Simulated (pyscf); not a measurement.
Elementary routes open to H₃Ge–SnH₃ + hydrogen fluoride (HF) in the gas phase (singlet surface):
A. F–SnH₃ + germane (GeH₄) (Ge–Sn, F–H broken; F–Sn, Ge–H formed)
B. F–GeH₂–SnH₃ + hydrogen (H₂) (Ge–H, F–H broken; F–Ge, H–H formed)

Single points on ωB97X-D3(BJ)/def2-SVP structures (PySCF, gas phase).

Q: Rank the routes by free-energy barrier at 1200 K, lowest first, for ωB97M-D3(BJ)/def2-TZVP energies (ideal gas, 1 atm, RRHO with modes under 100 cm⁻¹ raised to 100, one conformer, R ln 2 for chiral ones without a mode under 150 cm⁻¹).

A: A (293.3 kJ/mol), B (304.1 kJ/mol)

Route A is the fastest of these, ahead of the next by 10.9 kJ/mol. The most stable products are those of B (ΔG = -31.4 kJ/mol), whose barrier is 10.9 kJ/mol higher: between these two routes, the faster one doesn't give the more stable products. At 298 K A is still the fastest. Under all of these lies the exit to F–SnH₂–GeH₃ + H₂ (energy barrier +110.4 kJ/mol at ωB97M-D3(BJ)/def2-TZVP, without the thermal and entropy terms that the free-energy barriers above include). Only these routes are compared; each barrier is that of the saddle found, and lower ones may exist. Elements up to Kr have no core potential and no relativistic terms here. Elements past Kr carry the def2 core potentials, without spin-orbit coupling.
